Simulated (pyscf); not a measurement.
HO–B(OH)–OH + SiH₄ -> HO–B(OH)–O–SiH₃ + H₂, a four-centre exchange (singlet surface; H–O, H–Si broken, O–Si, H–H formed). Optimised with ωB97X-D3(BJ)/def2-SVP in PySCF. Energies in eV from the separated reactants.

Small-basis levels: PySCF, no dispersion term, spherical d functions. 

Task: Quick HF/STO-3G single points give ΔE‡ = 3.59 eV and ΔE = -0.38 eV. What does ωB97M-D3(BJ)/def2-TZVP give, and how far is the quick result from it?

Result: ωB97M-D3(BJ)/def2-TZVP gives ΔE‡ = 1.94 eV and ΔE = -0.68 eV. HF/STO-3G lies 1.65 eV over it in the barrier and 0.30 eV over it in the reaction energy, so on this step it does not hold to within 0.13 eV. ωB97M-D3(BJ)/def2-TZVP has limits of its own. The same reactants have a lower exit, to HO–SiH₃ + HO–BH–OH (barrier +1.38 eV at ωB97M-D3(BJ)/def2-TZVP, against +1.94 eV here). One saddle was located; it need not be the lowest between these sides.
